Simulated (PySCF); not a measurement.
**C5H8 (SMILES C=C/C=C\C): M06-2X/6-31G(d) (spherical functions)**

Aim: the energy change on altering one bond length of C5H8 at M06-2X/6-31G* (spherical functions), from 2 runs. 

Program for the calculation: PySCF 2.14.0.

1 further run of the same task is left out (set aside as unsound or not needed).

## (1) Starting point

C5H8 has 13 atoms, charge 0, and is taken as a singlet. SMILES: `C=C/C=C\C`. Geometry: relaxed at GFN2-xTB. This is one conformer, not always the lowest.

Bond lengths: C1–C2 1.329 Å, C2–C3 1.446 Å, C3–C4 1.334 Å, C4–C5 1.497 Å, C1–H6 1.078 Å, C1–H7 1.077 Å, C2–H8 1.081 Å, C3–H9 1.083 Å, C4–H10 1.082 Å, C5–H11 1.087 Å, C5–H12 1.090 Å, C5–H13 1.090 Å. Some angles: C1–C2–C3 123.3°, C2–C3–C4 125.3°, C3–C4–C5 125.4°, C1–C2–H8 119.8°, C3–C2–H8 116.9°, C2–C1–H6 121.5°, C2–C1–H7 122.1°, C2–C3–H9 115.5°, C4–C3–H9 119.2°, C3–C4–H10 118.7°.

## (2) The energy at M06-2X/6-31G(d) (spherical functions)

Contents of run.py:

```python
from pyscf import gto, dft

system = gto.M(
    atom='''
C       -0.052630       1.206930      -2.120810
C        0.193450       0.555150      -0.988710
C       -0.846290       0.078050      -0.104550
C       -0.643410      -0.576060       1.040590
C        0.694560      -0.930860       1.610250
H       -1.059680       1.417030      -2.443220
H        0.737330       1.555830      -2.763670
H        1.214730       0.360270      -0.691550
H       -1.860250       0.281250      -0.424610
H       -1.501670      -0.885630       1.621460
H        0.582560      -1.475440       2.544040
H        1.282130      -0.033670       1.805000
H        1.259170      -1.552860       0.915790
''',
    charge=0,
    verbose=3,
    spin=0,
    basis='6-31g*',
    max_memory=1860,
)

mf = dft.RKS(system, xc='m06-2x')
mf.conv_tol = 1e-10
mf.grids.level = 5
mf.kernel()
if not mf.converged:
    mf = mf.newton().run(mf.mo_coeff, mf.mo_occ)

energy = mf.e_tot
print('Final energy', energy)
```

Launch:

```console
$ OMP_NUM_THREADS=1 python run.py
```

The program printed:

```text
converged SCF energy = -195.195157563594
Final energy -195.19515756359448
```

Run time: 47 s. Hardware: 1 thread of Intel Xeon at 2.70GHz, shared host; peak memory 0.48 GiB.

## (3) The distorted shape, same level

Contents of geometry.xyz:

```xyz
13
C5H8
C     -0.253346     1.260155    -2.206268
C     -0.007266     0.608375    -1.074168
C     -1.047006     0.131275    -0.190008
C     -0.844126    -0.522835     0.955132
C      0.694560    -0.930860     1.610250
H     -1.260396     1.470255    -2.528678
H      0.536614     1.609055    -2.849128
H      1.014014     0.413495    -0.777008
H     -2.060966     0.334475    -0.510068
H     -1.702386    -0.832405     1.536002
H      0.582560    -1.475440     2.544040
H      1.282130    -0.033670     1.805000
H      1.259170    -1.552860     0.915790
```

Contents of input.py:

```python
from pyscf import gto, dft

mol = gto.Mole()
mol.atom = 'geometry.xyz'
mol.verbose = 3
mol.max_memory = 1860
mol.basis = '6-31g*'
mol.charge = 0
mol.build()

mf = dft.RKS(mol)
mf.xc = 'm06-2x'
mf.conv_tol = 1e-10
mf.grids.level = 5
mf.kernel()
if not mf.converged:
    mf = mf.newton().run(mf.mo_coeff, mf.mo_occ)

etot = mf.e_tot
print('E(%s) = %.9f' % ('M06-2X', etot))
```

Launch:

```console
$ OMP_NUM_THREADS=1 python input.py
```

The program printed:

```text
converged SCF energy = -195.17750423806
E(M06-2X) = -195.177504238
```

Wall time 58 s (1 thread of Intel Xeon at 2.70GHz, shared host); peak memory 0.48 GiB.

## (4) What came out

Level: M06-2X/6-31G* (spherical functions).

| quantity | value |
| --- | --- |
| first shape: total energy | -195.19516 Eh |
| first shape: dipole moment | 0.40 D |
| first shape: HOMO energy | -7.34 eV |
| first shape: LUMO energy | 0.50 eV |
| first shape: HOMO–LUMO gap | 7.84 eV |
| distorted shape: total energy | -195.17750 Eh |
| distorted shape: dipole moment | 0.33 D |
| distorted shape: HOMO energy | -7.47 eV |
| distorted shape: LUMO energy | 0.55 eV |
| distorted shape: HOMO–LUMO gap | 8.02 eV |
| energy change with the C4–C5 bond stretched from 1.497 to 1.721 Å | 0.480 eV |

**Reading.** With the C4–C5 bond stretched from 1.497 to 1.721 Å the energy rises by 0.48 eV (46.3 kJ/mol). The first shape isn't relaxed at this level, so the change isn't measured from a minimum. Mulliken charges (first shape) run from -0.53 on C5 to +0.18 on H12; they depend strongly on the basis.
